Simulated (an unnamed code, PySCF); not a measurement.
Dimer: H2O (SMILES O) (first 3 atoms) with CH4O (SMILES CO); geometry from B3LYP-D3(BJ)/def2-TZVP, rigid monomers moved along the line of their centres of mass till H3···O5 is 1.71 Å.
(charge 0, multiplicity 1):
```xyz
9

O     -0.114     0.048    -0.310
H      0.660    -0.162    -0.840
H      0.098    -0.257     0.589
C      0.201     0.754     2.861
O      0.334    -0.535     2.258
H     -0.786     1.186     2.677
H      0.950     1.393     2.397
H      0.389     0.711     3.937
H     -0.332    -1.124     2.626
```

Monomers are frozen at their geometry in the pair; levels with a basis set take the counterpoise correction.

Frozen-core correlation. CBS(a, b) extrapolates the correlation energy as X⁻³ and adds the Hartree–Fock energy of set b.

Run with the unnamed code (Gaussian orbitals); PySCF for the dispersion terms.

PBE/def2-TZVPPD gives -4.56 kcal/mol for the interaction energy.

Problem. How do the other levels lie against it? Give each less PBE: PBE-D3(BJ)/def2-TZVPPD, r2SCAN/def2-TZVPPD, B3LYP/def2-TZVPPD, wB97M-V/def2-TZVPPD, MP2/CBS(aug-cc-pVDZ, aug-cc-pVTZ), MP2/CBS(aug-cc-pVDZ, aug-cc-pVTZ) + ΔCCSD(T)/aug-cc-pVDZ.

Solution. PBE-D3(BJ)/def2-TZVPPD -0.80; r2SCAN/def2-TZVPPD -0.62; B3LYP/def2-TZVPPD 0.65; wB97M-V/def2-TZVPPD -0.30; MP2/CBS(aug-cc-pVDZ, aug-cc-pVTZ) -0.41; MP2/CBS(aug-cc-pVDZ, aug-cc-pVTZ) + ΔCCSD(T)/aug-cc-pVDZ -0.18 kcal/mol. 1 of 6 lie above PBE; the widest gap is to PBE-D3(BJ)/def2-TZVPPD.

The unnamed code is a first-principles code.
